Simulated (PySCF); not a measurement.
Relaxation of doublet C(OH)₃

All numbers come from UPBE0/[C def2-TZVP, O def2-TZVP, H def2-TZVP], no relativity, density fitting, PySCF. A (50,194) grid was used.

A hand-made trigonal planar (heavy-atom frame) start, of C3h symmetry, held to at least that symmetry:

```xyz
7
charge 0 multiplicity 2, angstrom
C     0.0000    0.0000    0.0000
O     1.3800    0.0000    0.0000
O    -0.6900    1.1951    0.0000
O    -0.6900   -1.1951    0.0000
H     1.9971   -0.7354    0.0000
H    -0.3617    2.0972    0.0000
H    -1.6354   -1.3618    0.0000
```

Optimiser trace:
```
step  E − E(last) (kJ/mol)  largest gradient (Eh/bohr)
   0                 89.39                     0.03102
   1                 23.08                     0.02033
   2                  2.27                     0.01647
   3                  0.09                     0.00294
   4                  0.00                     0.00024
   5                  0.00                     0.00000
```

It ends at C3h with C–O 1.362 Å (×3), O–H 0.961 Å (×3); C–O–H 107.7° (×3), O–C–O 120.0° (×3). A frequency run shows 4 imaginary modes, down to 1110i cm⁻¹, so it is a higher-order saddle point.

Final geometry:
```xyz
7
charge 0 multiplicity 2, angstrom
C     0.0000    0.0000    0.0000
O     1.3548    0.1423    0.0000
O    -0.8007    1.1021    0.0000
O    -0.5541   -1.2444    0.0000
H     1.7416   -0.7374    0.0000
H    -0.2322    1.8769    0.0000
H    -1.5094   -1.1395    0.0000
```

Run times: of two timed runs behind this (inputs of 7 atoms), the shorter took 21 s of wall time and the longer 95 s, on 4 threads of Arm Neoverse V1. The hosts were shared with other jobs.
